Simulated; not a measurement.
C2H3N, SMILES `C=C[N]` (charge 0, multiplicity 3).

Z-matrix (Å, degrees):
```
C
N 1 1.2917
C 1 1.3952 2 124.54
H 3 1.0802 1 120.62 2 180.00
H 3 1.0807 4 118.98 1 -180.00
H 1 1.0971 2 116.90 3 180.00
```
Charge 0, spin multiplicity 3.

Task: Give the natural occupations of the active orbitals, the CASSCF energy and the corrected energy for the program with frozen-core fic-MRCISD+Q@CASSCF(6e,6o)/cc-pVTZ // B3LYP-D3(BJ)/def2-TZVP.

Result: 
natural occupations: 1.98, 1.91, 1.00, 1.00, 0.09, 0.02
CASSCF energy: -131.9583 Ha
corrected energy: -132.4058 Ha
weight of the reference: 0.895
